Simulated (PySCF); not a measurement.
C₂HO, doublet, at a GFN2-xTB geometry. Base run: SVWN5/6-31G (PySCF).

Geometry (Å):
```xyz
4

C      0.0210    -0.2912    -1.1966
C      0.0044     0.0040     0.0171
H      0.1077    -0.5399    -2.2099
O     -0.0325     0.2829     1.1609
```
Charge 0, spin multiplicity 2.
Orbitals are unrestricted.
All else is at PySCF's defaults.
Base energy -150.62221 Eh.

The base run was repeated with changes; each row names its change, and settings that it needs were set with it.

| change | ΔE vs base (eV) | <S^2> | SCF cycles | outcome |
|---|---|---|---|---|
| base | 0.00 | 0.753 | 20 | converged |
| charge = 1; multiplicity = 1 | - | - | 50 | not converged |
| charge = 0; multiplicity = 4; reference = restricted open-shell | - | - | 50 | not converged |
| charge = 2; multiplicity = 2; reference = restricted open-shell | 30.84 | 0.750 | 11 | converged |
| reference = restricted open-shell | - | - | 50 | not converged |
| charge = 0; multiplicity = 4 | - | - | 50 | not converged |
| charge = 1; multiplicity = 3 | 10.08 | 2.010 | 10 | converged |
| charge = 2; multiplicity = 2 | 30.81 | 0.754 | 12 | converged |
| charge = 1; multiplicity = 3; reference = restricted open-shell | [?] | 2.000 | 10 | converged |
| charge = -1; multiplicity = 1 | -1.65 | 0.000 | 9 | converged |
| charge = 0; multiplicity = 6 | 16.13 | 8.758 | 9 | converged |
| charge = 0; multiplicity = 6; reference = restricted open-shell | - | - | 50 | not converged |

Task: Fill in the missing entry.

Result: 
- charge = 1; multiplicity = 3; reference = restricted open-shell, ΔE vs base (eV): 10.15

Open shells are given as the SCF converged; they aren't shown to be the lowest states, and a large step between rows can be another state.

All states are at the same geometry, so the differences are vertical. Another spin state of an ion may lie lower. Anions depend strongly on diffuse functions, and one that lies above the neutral species isn't bound at this level. A row whose <S^2> is well above S(S+1) is a mixture of spin states.
